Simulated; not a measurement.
A set of cells, compared by their volume per atom.

Cell A: AlN (wurtzite, P6₃mc), 4 atoms in the cell, k-point mesh 12×12×8 on the run's own vectors.
```xyz
4
Lattice="3.1302 0.0000 0.0000 -1.5651 2.7108 0.0000 0.0000 0.0000 5.0180" Properties=species:S:1:pos:R:3 pbc="T T T"
Al     1.5651     0.9036     2.5052
Al     0.0000     1.8072     5.0142
N      1.5651     0.9036     4.4197
N      0.0000     1.8072     1.9107
```

Cell B: AlN (rock salt, Fm-3m), 2 atoms in the cell; this is a cell whose start was taken from, or built on, an entry of a structure database, and that this text hasn't matched to a measured one, k-point mesh 14×14×14 on the run's own vectors.
```xyz
2
Lattice="0.0000 2.0353 2.0353 2.0353 0.0000 2.0353 2.0353 2.0353 0.0000" Properties=species:S:1:pos:R:3 pbc="T T T"
Al     2.0353     2.0353     2.0353
N      0.0000     0.0000     0.0000
```

Plane-wave PAW calculations with the program, its default PAW set. Each column's cells are at rest at that level. Cells are local rest points, mostly with their start's symmetry. The meshes named are those of the closing points.

Values (Å³):

```tsv
system	PBE	r2SCAN (own geometry)
A	10.65	10.40
B	8.43	8.23
```

With PBE the value of A exceeds that of B by 2.22 Å³. With r2SCAN (own geometry) the value of A exceeds that of B by 2.17 Å³.
